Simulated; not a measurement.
Job for the program: R-B97M-V/def2-TZVPPD on CH4O (SMILES CO). Files ending in .json are basis or fitting sets from the Basis Set Exchange.

Input:
```yaml
crystal:
  periodic: [false, false, false]
  atoms:
    - {symbol: C, position_ang: [0.30473498, -0.59284309, -0.15162985]}
    - {symbol: O, position_ang: [-0.63316476, 0.23900523, 0.53496838]}
    - {symbol: H, position_ang: [0.06471387, -1.65301963, -0.03585370]}
    - {symbol: H, position_ang: [1.27615295, -0.40581940, 0.30099330]}
    - {symbol: H, position_ang: [0.35465152, -0.34186060, -1.21450076]}
    - {symbol: H, position_ang: [-1.51248885, 0.08859780, 0.17305692]}
basis:
  gaussian:
    orbitals: def2-TZVPPD.json
hamiltonian:
  xc: {name: B97M-V}
scf: {lower_state_search: off}
```

Program output:

```
WARN dft: RAYON_NUM_THREADS=2 ignored (pool sized by the plan → 2); use --threads N
Functional definition: B97M-V
these checks for a lower state are left out or cut short: stability, starts, cluster_reference, orbital_swaps, neighbouring_geometries, increment
integrals: 0.04 GiB planned
594 factors; their error is unknown
mean field: 0.47 GiB planned
mean field evaluation 1: about -3144.3471 eV, gradient 5.2e1 eV
mean field evaluation 2: about -3134.8656 eV, gradient 8.6e1 eV
mean field evaluation 4: about -3149.6188 eV, gradient 4.6e0 eV
mean field evaluation 8: about -3149.6641 eV, gradient 2.0e-2 eV
mean field evaluation 16: about -3149.6416 eV, gradient 6.1e-5 eV
mean field -3149.64162337 eV, -115.7471947551 hartree, gradient 2.2e-6 eV, S^2 0.000000; 0 other end points of the search recorded, 0 dependent functions left out
reference -3149.64167999 eV, -115.7471968359 hartree; 9, 9 occupied and 136, 136 virtual orbitals, 594 factors
Total energy: -3149.64167999 eV, -115.7471968359 hartree
Checks for a lower state left out: stability, starts, cluster_reference, orbital_swaps, neighbouring_geometries, increment
```

The run converged.

Cost: roughly 2.7 core-seconds.
